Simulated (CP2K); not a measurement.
# C2H2F3 (SMILES [CH2]C(F)(F)F): PM3

What is the vertical electron affinity of C2H2F3 at PM3? 

The calculation is run with CP2K 2026.2.

4 further runs of the same task are left out: 2 that didn't finish, 2 set aside as unsound or not needed.

**1. The structure to begin with**

C2H2F3: 7 atoms, total charge 0, spin state doublet. SMILES: `[CH2]C(F)(F)F`. The shape is that of a PBE0-D4/def2-TZVP optimisation.

Bond lengths: C1–C2 1.475 Å, C2–F3 1.348 Å, C2–F4 1.340 Å, C2–F5 1.340 Å, C1–H6 1.079 Å, C1–H7 1.079 Å. Angles: C1–C2–F3 112.0°, C1–C2–F4 111.7°, C1–C2–F5 111.7°, F3–C2–F4 106.7°, F3–C2–F5 106.7°, F4–C2–F5 107.7°, C2–C1–H6 119.0°, C2–C1–H7 119.0°, H6–C1–H7 121.5°.

**2. Energy and gradient at PM3**

The input, molecule.inp:

```
&FORCE_EVAL
    METHOD QUICKSTEP
    &DFT
        CHARGE 0
        MULTIPLICITY 2
        UKS T
        ! Quickstep
        &QS
            METHOD PM3
            EPS_DEFAULT 1.0E-10
            &SE
                &COULOMB
                    CUTOFF [angstrom] 50
                    RC_RANGE [angstrom] 0
                &END COULOMB
                &EXCHANGE
                    CUTOFF [angstrom] 50
                    RC_RANGE [angstrom] 0
                &END EXCHANGE
            &END SE
        &END QS
        ! cluster boundary conditions
        &POISSON
            PERIODIC NONE
            POISSON_SOLVER ANALYTIC
        &END POISSON
        ! SCF settings
        &SCF
            SCF_GUESS ATOMIC
            EPS_SCF 1.0E-07
            MAX_SCF 50
            &OT ON
                MINIMIZER DIIS
                PRECONDITIONER FULL_ALL
            &END OT
            &OUTER_SCF
                EPS_SCF 1.0E-07
                MAX_SCF 10
            &END OUTER_SCF
        &END SCF
        ! extra output
        &PRINT
            &MOMENTS
                PERIODIC F
                REFERENCE COM
                MAX_MOMENT 1
            &END MOMENTS
            &MO_CUBES
                NLUMO 1
                NHOMO -1
                WRITE_CUBE F
            &END MO_CUBES
            &HIRSHFELD OFF
            &END HIRSHFELD
        &END PRINT
    &END DFT
    ! structure
    &SUBSYS
        &CELL
            ABC [angstrom] 12.1 12.9 12.2
            PERIODIC NONE
        &END CELL
        &COORD
            C      5.551450     7.086300     6.251900
            C      6.011350     5.752500     5.820800
            F      5.057350     5.085300     5.141400
            F      6.350050     4.983400     6.864000
            F      7.075550     5.832500     5.010800
            H      5.024450     7.180900     7.189200
            H      5.639950     7.916600     5.567800
        &END COORD
    &END SUBSYS
    &PRINT
        &FORCES ON
        &END FORCES
    &END PRINT
&END FORCE_EVAL

&GLOBAL
    PROJECT molecule
    RUN_TYPE ENERGY_FORCE
    PRINT_LEVEL MEDIUM
&END GLOBAL
```

Launch:

```
$ OMP_NUM_THREADS=1 cp2k.psmp molecule.inp > molecule.out
```

The log of the run:

```text
CP2K| version string:                                       CP2K version 2026.2
[...]
 GLOBAL| Method name                                                        CP2K
[...]
 GLOBAL| Run type                                                   ENERGY_FORCE
[...]
                             - Atoms:                                          7
[...]
                             - Spherical basis functions:                     22
[...]
 Number of electrons:                                                         16
[...]
     1 OT DIIS     0.15E+00    0.0     0.13525103       -54.4310428718 -5.44E+01
[...]
     9 OT DIIS     0.15E+00    0.0     0.00000003       -58.3815284630 -6.10E-12
  *** SCF run converged in     9 steps ***
  Core-core repulsion energy [eV]:                           2396.29588038254860
  Core Hamiltonian energy [eV]:                             -2707.86028522598508
  Two-electron integral energy [eV]:                        -2554.15555259092571
  Electronic energy [eV]:                                   -3984.93806152144771
  Total energy [eV]:                                        -1588.64218113889910
  Atomic reference energy [eV]:                              1582.95512172536451
  Heat of formation [kcal/mol]:                              -131.14671601939853
[...]
 SE_DIPOLE| Moment [Debye]          0.69694602      -1.76862242      -0.53973462
 SE_DIPOLE| Derivative [a.u.]       0.00000000       0.00000000       0.00000000
 *** WARNING in qs_scf_post_se.F:140 :: Printing of MO cube files not ***
 *** implemented for Semi-Empirical method.                           ***
 ENERGY| Total FORCE_EVAL ( QS ) energy [hartree]            -58.381528462990509
 FORCES| Atomic forces [hartree/bohr]
 FORCES|   Atom     x               y               z               |f|
 FORCES|      1 -1.45048280E-02  2.75813082E-02  6.94452619E-03   3.19271834E-02
 FORCES|      2 -6.87942827E-03  5.63587782E-03 -2.79490692E-04   8.89762706E-03
 FORCES|      3 -1.21789134E-03 -1.13597309E-02 -5.66526303E-03   1.27523312E-02
 FORCES|      4  8.59300189E-03 -1.91132050E-02  6.30649240E-03   2.18843810E-02
 FORCES|      5  1.51392319E-02 -1.11846169E-02 -1.07077461E-02   2.16552032E-02
 FORCES|      6 -6.79484971E-04  4.09225856E-03  1.99555459E-03   4.60331598E-03
 FORCES|      7 -4.50601185E-04  4.34810828E-03  1.40592664E-03   4.59191863E-03
 FORCES| Sum     2.77555756E-16 -5.55111512E-17  1.19348975E-15
 FORCES| Total atomic force                                       1.22659548E-15
[...]
```

Run time: 1.5 s. Hardware: 1 thread of Intel Xeon 6975P-C (Granite Rapids), shared host; peak memory 0.18 GiB.

**3. The singlet anion, same level**

The input, qs.inp:

```
&GLOBAL
    PROJECT_NAME qs
    RUN_TYPE ENERGY_FORCE
    PRINT_LEVEL MEDIUM
&END GLOBAL
&FORCE_EVAL
    METHOD QS
    &DFT
        CHARGE -1
        MULTIPLICITY 1
        # Quickstep
        &QS
            METHOD PM3
            EPS_DEFAULT 1.0E-10
            &SE
                &COULOMB
                    CUTOFF [angstrom] 50
                    RC_RANGE [angstrom] 0
                &END COULOMB
                &EXCHANGE
                    CUTOFF [angstrom] 50
                    RC_RANGE [angstrom] 0
                &END EXCHANGE
            &END SE
        &END QS
        &POISSON
            PERIODIC NONE
            POISSON_SOLVER ANALYTIC
        &END POISSON
        &SCF
            SCF_GUESS ATOMIC
            EPS_SCF 1.0E-07
            MAX_SCF 100
            ADDED_MOS 2
            &DIAGONALIZATION
                ALGORITHM STANDARD
            &END DIAGONALIZATION
            &MIXING
                METHOD DIRECT_P_MIXING
                ALPHA 0.4
            &END MIXING
        &END SCF
        # extra output
        &PRINT
            &MOMENTS
                PERIODIC F
                REFERENCE COM
                MAX_MOMENT 1
            &END MOMENTS
            &MO ON
                ENERGIES T
                OCCUPATION_NUMBERS T
                NDIGITS 6
                &EACH
                    QS_SCF 0
                &END EACH
                ADD_LAST NUMERIC
            &END MO
            &HIRSHFELD OFF
            &END HIRSHFELD
        &END PRINT
    &END DFT
    # atoms, cell and kinds
    &SUBSYS
        # box in angstrom
        &CELL
            ABC [angstrom] 12.1 12.9 12.2
            PERIODIC NONE
        &END CELL
        &COORD
            C      5.551450     7.086300     6.251900
            C      6.011350     5.752500     5.820800
            F      5.057350     5.085300     5.141400
            F      6.350050     4.983400     6.864000
            F      7.075550     5.832500     5.010800
            H      5.024450     7.180900     7.189200
            H      5.639950     7.916600     5.567800
        &END COORD
    &END SUBSYS
    &PRINT
        &FORCES ON
        &END FORCES
    &END PRINT
&END FORCE_EVAL
```

Launch:

```
$ OMP_NUM_THREADS=1 cp2k.psmp -i qs.inp -o qs.out
```

The log of the run:

```text
CP2K| version string:                                       CP2K version 2026.2
[...]
 GLOBAL| Method name                                                        CP2K
[...]
 GLOBAL| Run type                                                   ENERGY_FORCE
[...]
                             - Atoms:                                          7
[...]
                             - Spherical basis functions:                     22
[...]
 Number of electrons:                                                         32
[...]
     1 P_Mix/Diag. 0.40E+00    0.0     0.66011005       -53.7982212230 -5.38E+01
[...]
    22 DIIS/Diag.  0.26E-07    0.0     0.00000006       -58.4166740347 -2.13E-14
  *** SCF run converged in    22 steps ***
  Core-core repulsion energy [eV]:                           2396.29588038254860
  Core Hamiltonian energy [eV]:                             -2758.52678840686303
  Two-electron integral energy [eV]:                        -2454.73526551360237
  Electronic energy [eV]:                                   -3985.89442116366399
  Total energy [eV]:                                        -1589.59854078111539
  Atomic reference energy [eV]:                              1582.95512172536451
  Heat of formation [kcal/mol]:                              -153.20089504057313
[...]
 SE_DIPOLE| Moment [Debye]         -1.17779361       3.65642978       1.20796266
 SE_DIPOLE| Derivative [a.u.]       0.00000000       0.00000000       0.00000000
 ENERGY| Total FORCE_EVAL ( QS ) energy [hartree]            -58.416674034684171
 FORCES| Atomic forces [hartree/bohr]
 FORCES|   Atom     x               y               z               |f|
 FORCES|      1  3.92007303E-03 -1.12861173E-02 -3.59174597E-03   1.24757387E-02
 FORCES|      2 -2.96640710E-02  1.00287911E-01  3.44264656E-02   1.10103605E-01
 FORCES|      3 -9.67472791E-03 -3.56952674E-02 -2.02272785E-02   4.21532355E-02
 FORCES|      4  1.06161877E-02 -3.48512013E-02  1.17241897E-02   3.82722654E-02
 FORCES|      5  2.40949078E-02 -1.90716251E-02 -2.28742734E-02   3.83082739E-02
 FORCES|      6  2.53053993E-03  2.92256085E-03 -5.47450658E-03   6.70188157E-03
 FORCES|      7 -1.82290960E-03 -2.30626092E-03  6.01714908E-03   6.69685911E-03
 FORCES| Sum     2.35922393E-16 -9.99200722E-16 -2.27595720E-15
 FORCES| Total atomic force                                       2.49680649E-15
[...]
```

It took 1 s on 1 thread of Intel Xeon 6975P-C (Granite Rapids), shared host; peak memory 0.18 GiB.

**4. Outcome**

At PM3:

| quantity | value |
| --- | --- |
| doublet C2H2F3: total energy | -58.38153 Eh |
| doublet C2H2F3: dipole moment | 1.98 D |
| doublet C2H2F3: heat of formation at this unrelaxed shape | -131.1 kcal/mol |
| doublet C2H2F3: largest force on an atom | 1.642 eV/Å |
| singlet anion: total energy | -58.41667 Eh |
| singlet anion: HOMO energy | -1.26 eV |
| singlet anion: LUMO energy | 7.82 eV |
| singlet anion: HOMO–LUMO gap | 9.08 eV |
| singlet anion: heat of formation at this unrelaxed shape | -153.2 kcal/mol |
| singlet anion: largest force on an atom | 5.662 eV/Å |
| vertical electron affinity (to the singlet anion) | 0.956 eV |

In words: At fixed nuclei the extra electron is bound by 0.96 eV (22.1 kcal/mol). The largest force (doublet C2H2F3) is 1.64 eV/Å: the shape isn't a stationary point for this species at this level. A minimal valence basis can't be trusted even for the sign of an electron affinity.
